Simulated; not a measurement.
Input file:

```yaml
crystal:
  periodic: [false, false, false]
  atoms:
    - {symbol: Si, position_ang: [0.000000, 0.000000, 0.000000]}
    - {symbol: Br, position_ang: [0.000000, 0.000000, 2.143900]}
basis:
  gaussian: {orbitals: 6-31G}
total_charge: 1
correlation: {active_space: {window: {electrons: 2, orbitals: 4}, states: [{multiplicity: 1, weights: [1, 1, 0.5]}], root: 1}}
output: {forces: true}
```

```sh
$ dft run in.yaml --threads 1 --pin off --events-out ev --progress --plain --max-ram 2393MiB
```

(1) Roughly how long does this take on 1 thread of Arm Neoverse V1, shared host, and how much host memory?

```
673 factors; integrals over basis functions are off by at most 8.6e-8 eV
mean field evaluation 1: about -77839.7475 eV, gradient 2.4e1 eV
mean field evaluation 2: about -77839.7873 eV, gradient 2.4e1 eV
mean field evaluation 4: about -77842.0929 eV, gradient 1.2e0 eV
mean field evaluation 8: about -77842.1147 eV, gradient 4.8e-2 eV
mean field -77842.11470344 eV, -2860.6449520709 hartree, gradient 1.2e-6 eV, S^2 0.000000; 0 other end points of the search recorded, 0 dependent functions left out
reference -77842.11470344 eV, -2860.6449520709 hartree; 24, 24 occupied and 18, 18 virtual orbitals, 673 factors
state -77842.31665042 eV, -2860.6523734858 hartree
state -77837.87212496 eV, -2860.4890401874 hartree
state -77837.86991732 eV, -2860.4889590585 hartree
the calculation of the forces begins
Total energy: -77837.87212496 eV, -2860.4890401874 hartree
Atom 0 at     0.000000     0.000000     0.000000 Å, force    -0.000000    -0.000000    -6.281420 eV/Å
Atom 1 at     0.000000     0.000000     2.143900 Å, force     0.000000     0.000000     6.281420 eV/Å
Dipole moment:    -0.000000     0.000000    -0.857468 e Å
```

Forces (eV/Å):
```
Si   0.000  0.000 -6.281
Br   0.000  0.000  6.281
```

## Answers

(1) 2.9 s wall and 0.11 GiB.
